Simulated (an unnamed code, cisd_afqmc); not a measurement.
Species: H2S, charge 0, singlet. H2S (SMILES S).
B3LYP-D3(BJ)/def2-TZVP minimum from the unnamed code:
```xyz
3

S      0.0018     0.0003     0.1031
H     -0.0075     0.9678    -0.8277
H     -0.0219    -0.9726    -0.8218
```
Charge 0, spin multiplicity 1.

Atomisation energy term by term, kcal/mol (programs: unnamed code, cisd_afqmc). UHF or UKS for unpaired electrons; spin-orbit terms are left out. Cores are frozen in correlated methods. Rows without X2C or -DK are non-relativistic. AFQMC/CISD: phaseless, guided by CISD from CCSD amplitudes; bars are statistical, one sigma. Outlying blocks are dropped, and bars are widened where a walk drifts. Over all cases where full CI ran beside it in this data, AFQMC minus full CI had a median of +0.1 mEh and passed +0.4 mEh in a tenth of the cases. CBS(X,Y): correlation extrapolated as X^-3, Hartree-Fock from the larger set (Q,5: extrapolated as (X+1)exp(-9√X)). A bracket is a step between two methods taken in the basis named. '+ core + X2C': CCSD(T) terms for core correlation (cc-pwCVTZ, 1s frozen past Ne) and scalar relativity (cc-pVTZ-DK). Where a partner has so few electrons that a lower coupled-cluster level is exact, that level stands in.

| term | basis | kcal/mol |
|---|---|---|
| Hartree-Fock | CBS(cc-pV(Q+d)Z,cc-pV(5+d)Z) | 129.67 |
| CCSD correlation | CBS(cc-pV(Q+d)Z,cc-pV(5+d)Z) | 51.49 |
| (T) | CBS(cc-pV(Q+d)Z,cc-pV(5+d)Z) | 2.41 |
| CCSDT(Q) - CCSD(T) | cc-pV(5+d)Z | 0.07 |
| CCSDTQ - CCSDT(Q) | cc-pV(T+d)Z | 0.00 |
| core correlation | cc-pwCVTZ | 0.38 |
| scalar relativity | X2C, cc-pVTZ-DK | -0.39 |
| minus zero-point energy | B3LYP-D3(BJ)/def2-TZVP, harmonic | -9.43 |
| sum: D0 |  | 174.2 |

The step beyond CCSD(T) by other levels: CCSDTQ in cc-pV(D+d)Z 0.17; AFQMC/CISD in cc-pV(D+d)Z 0.31 ± 0.12; CCSDT(Q) in cc-pV(D+d)Z 0.17; CCSDTQ in cc-pV(T+d)Z 0.08; AFQMC/CISD in cc-pV(T+d)Z 0.11 ± 0.13; CCSDT(Q) in cc-pV(T+d)Z 0.08; CCSDT(Q) in cc-pV(Q+d)Z 0.07 kcal/mol.
